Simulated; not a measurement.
Born–Oppenheimer molecular dynamics of ClH6NSi (9 atoms, charge 0, multiplicity 1). It starts at the highest image of a converged band. Of that band: Neighbouring images differ by up to 1.7 eV, so the band resolves the path poorly. A vibrational analysis at the climbing image gives one clearly imaginary mode, 1487i cm⁻¹: a first-order saddle point.

Theory: RKS B3LYP/def2-SVP.

- ensemble: NVE (velocity Verlet)
- time step: 0.5 fs
- steps asked: 200
- starting velocities drawn for: 300 K
- seed: 2381

Frames 0.5 fs apart, positions in Å, forces in eV/Å.

Velocities at 80 fs (Å/ps):

```
Si -5.26 8.13 -7.14
N 8.59 -26.76 12.93
H -9.82 10.21 -38.35
H 6.34 41.17 -4.24
Cl 0.67 5.33 -0.95
H -7.92 -33.23 26.58
H -33.38 24.20 40.05
H 14.45 -37.05 9.38
H 34.19 -47.49 19.25
```

```xyz
9
Properties=species:S:1:pos:R:3:forces:R:3 time_fs=80 energy_less_start_eV=-1.423 T=1873
Si -0.626 1.082 -0.545 -1.99 -2.18 -0.24
N 0.722 -2.256 1.225 0.46 0.43 1.43
H -2.015 1.322 -1.161 0.62 0.20 0.55
H -0.745 0.435 0.817 0.02 0.36 -0.40
Cl 0.600 2.622 -0.585 1.30 2.45 0.34
H 0.920 -3.275 1.226 -0.11 0.60 0.08
H 0.055 0.242 -1.518 0.06 -0.86 -0.24
H 1.673 -1.796 1.245 -1.15 -0.59 0.05
H 0.299 -2.047 2.188 0.79 -0.42 -1.56
9
Properties=species:S:1:pos:R:3:forces:R:3 time_fs=80.5 energy_less_start_eV=-1.413 T=1862
Si -0.629 1.086 -0.549 -2.29 -1.75 -0.01
N 0.727 -2.270 1.232 0.49 0.27 1.34
H -2.019 1.327 -1.179 0.69 0.18 0.62
H -0.742 0.456 0.815 -0.03 0.29 -0.31
Cl 0.601 2.625 -0.585 1.30 2.44 0.31
H 0.916 -3.291 1.240 -0.07 0.63 0.00
H 0.039 0.253 -1.498 0.34 -1.19 -0.61
H 1.679 -1.815 1.250 -1.10 -0.58 0.04
H 0.318 -2.071 2.195 0.66 -0.29 -1.39
9
Properties=species:S:1:pos:R:3:forces:R:3 time_fs=81 energy_less_start_eV=-1.401 T=1849
Si -0.631 1.090 -0.552 -2.54 -1.31 0.22
N 0.731 -2.283 1.239 0.48 0.09 1.14
H -2.022 1.333 -1.196 0.74 0.17 0.67
H -0.739 0.478 0.811 -0.08 0.22 -0.21
Cl 0.601 2.628 -0.586 1.29 2.41 0.29
H 0.911 -3.306 1.253 -0.01 0.60 -0.09
H 0.023 0.261 -1.480 0.61 -1.53 -0.97
H 1.682 -1.836 1.255 -0.96 -0.53 0.03
H 0.337 -2.096 2.200 0.49 -0.13 -1.09
9
Properties=species:S:1:pos:R:3:forces:R:3 time_fs=81.5 energy_less_start_eV=-1.387 T=1834
Si -0.635 1.093 -0.556 -2.74 -0.89 0.40
N 0.736 -2.296 1.246 0.41 -0.10 0.84
H -2.023 1.339 -1.212 0.76 0.16 0.71
H -0.736 0.500 0.808 -0.13 0.15 -0.08
Cl 0.602 2.631 -0.586 1.27 2.38 0.26
H 0.907 -3.319 1.266 0.04 0.52 -0.19
H 0.009 0.266 -1.464 0.84 -1.82 -1.28
H 1.683 -1.858 1.260 -0.72 -0.42 0.01
H 0.358 -2.122 2.202 0.26 0.05 -0.67
9
Properties=species:S:1:pos:R:3:forces:R:3 time_fs=82 energy_less_start_eV=-1.373 T=1818
Si -0.638 1.097 -0.559 -2.84 -0.54 0.50
N 0.740 -2.309 1.253 0.29 -0.29 0.44
H -2.022 1.346 -1.225 0.76 0.15 0.74
H -0.733 0.522 0.803 -0.18 0.07 0.05
Cl 0.602 2.634 -0.587 1.25 2.33 0.23
H 0.903 -3.330 1.279 0.10 0.38 -0.28
H -0.004 0.266 -1.451 1.02 -2.04 -1.50
H 1.683 -1.881 1.265 -0.41 -0.28 -0.02
H 0.379 -2.147 2.202 0.00 0.23 -0.15
9
Properties=species:S:1:pos:R:3:forces:R:3 time_fs=82.5 energy_less_start_eV=-1.362 T=1806
Si -0.642 1.101 -0.563 -2.83 -0.29 0.49
N 0.745 -2.323 1.260 0.13 -0.47 -0.01
H -2.019 1.353 -1.237 0.73 0.15 0.75
H -0.731 0.545 0.800 -0.22 -0.01 0.18
Cl 0.603 2.637 -0.587 1.22 2.26 0.19
H 0.899 -3.341 1.291 0.15 0.21 -0.37
H -0.014 0.261 -1.442 1.11 -2.15 -1.60
H 1.681 -1.904 1.270 -0.03 -0.12 -0.05
H 0.401 -2.171 2.202 -0.27 0.42 0.43
9
Properties=species:S:1:pos:R:3:forces:R:3 time_fs=83 energy_less_start_eV=-1.358 T=1802
Si -0.645 1.104 -0.566 -2.69 -0.16 0.38
N 0.750 -2.336 1.267 -0.09 -0.62 -0.46
H -2.014 1.360 -1.247 0.68 0.15 0.74
H -0.729 0.568 0.796 -0.27 -0.08 0.31
Cl 0.604 2.641 -0.587 1.19 2.19 0.16
H 0.895 -3.351 1.302 0.20 0.02 -0.46
H -0.021 0.251 -1.436 1.11 -2.13 -1.57
H 1.679 -1.928 1.274 0.39 0.06 -0.09
H 0.421 -2.195 2.203 -0.51 0.58 1.00
9
Properties=species:S:1:pos:R:3:forces:R:3 time_fs=83.5 energy_less_start_eV=-1.366 T=1811
Si -0.650 1.108 -0.570 -2.44 -0.17 0.16
N 0.754 -2.350 1.274 -0.33 -0.72 -0.82
H -2.008 1.367 -1.256 0.60 0.15 0.71
H -0.728 0.591 0.793 -0.30 -0.15 0.42
Cl 0.605 2.645 -0.588 1.15 2.11 0.12
H 0.892 -3.362 1.312 0.24 -0.19 -0.53
H -0.025 0.236 -1.435 1.01 -1.98 -1.40
H 1.678 -1.952 1.279 0.78 0.23 -0.13
H 0.441 -2.217 2.206 -0.70 0.72 1.47
9
Properties=species:S:1:pos:R:3:forces:R:3 time_fs=84 energy_less_start_eV=-1.390 T=1838
Si -0.654 1.111 -0.573 -2.08 -0.30 -0.12
N 0.759 -2.363 1.282 -0.58 -0.75 -1.01
H -2.000 1.375 -1.262 0.49 0.16 0.67
H -0.728 0.613 0.792 -0.34 -0.20 0.52
Cl 0.606 2.648 -0.588 1.11 2.02 0.09
H 0.890 -3.372 1.321 0.26 -0.37 -0.59
H -0.028 0.217 -1.436 0.84 -1.72 -1.14
H 1.679 -1.975 1.283 1.11 0.36 -0.16
H 0.459 -2.238 2.213 -0.81 0.80 1.75
9
Properties=species:S:1:pos:R:3:forces:R:3 time_fs=84.5 energy_less_start_eV=-1.431 T=1883
Si -0.658 1.115 -0.577 -1.65 -0.53 -0.41
N 0.763 -2.377 1.288 -0.79 -0.71 -0.97
H -1.991 1.384 -1.268 0.36 0.17 0.61
H -0.729 0.634 0.791 -0.37 -0.25 0.58
Cl 0.607 2.652 -0.588 1.06 1.92 0.05
H 0.888 -3.384 1.328 0.28 -0.52 -0.63
H -0.028 0.193 -1.440 0.61 -1.36 -0.81
H 1.683 -1.997 1.287 1.31 0.44 -0.19
H 0.475 -2.256 2.224 -0.82 0.83 1.78
9
Properties=species:S:1:pos:R:3:forces:R:3 time_fs=85 energy_less_start_eV=-1.483 T=1939
Si -0.663 1.118 -0.580 -1.18 -0.80 -0.68
N 0.767 -2.391 1.295 -0.91 -0.60 -0.71
H -1.982 1.393 -1.271 0.22 0.19 0.53
H -0.730 0.655 0.792 -0.39 -0.28 0.61
Cl 0.608 2.656 -0.589 1.01 1.82 0.01
H 0.886 -3.397 1.334 0.28 -0.62 -0.65
H -0.026 0.166 -1.447 0.36 -0.97 -0.46
H 1.689 -2.018 1.291 1.34 0.45 -0.20
H 0.489 -2.273 2.239 -0.73 0.81 1.54
9
Properties=species:S:1:pos:R:3:forces:R:3 time_fs=85.5 energy_less_start_eV=-1.534 T=1995
Si -0.668 1.121 -0.584 -0.70 -1.10 -0.88
N 0.772 -2.405 1.302 -0.92 -0.45 -0.27
H -1.971 1.402 -1.274 0.05 0.21 0.44
H -0.732 0.676 0.794 -0.41 -0.30 0.60
Cl 0.609 2.661 -0.589 0.96 1.71 -0.02
H 0.886 -3.411 1.338 0.27 -0.64 -0.64
H -0.024 0.136 -1.454 0.12 -0.56 -0.12
H 1.699 -2.038 1.294 1.21 0.39 -0.20
H 0.501 -2.287 2.258 -0.58 0.74 1.10
```

Of the whole run (100 fs, mean temperature of the second half 1823 K): The conserved energy stayed within 0.27 meV per atom of its start (net change 0.0094 meV per atom), so the integration is sound. The kinetic energy rose, since the run started high on the potential surface and went downhill. It ends in pieces (ClH3Si + H3N), so much of that is their flight and rotation, not heat. A run of 0.1 ps of so small a system gives no equilibrium averages. The orbitals stay closed-shell, which can raise the energy where a bond breaks towards radicals; this wasn't checked here.

Run time: 6.5 min on 2 threads of Intel(R) Xeon(R) Platinum 8259CL CPU @ 2.50GHz (Skylake/Cascade Lake), with other jobs on the host, peak memory 0.2 GiB.
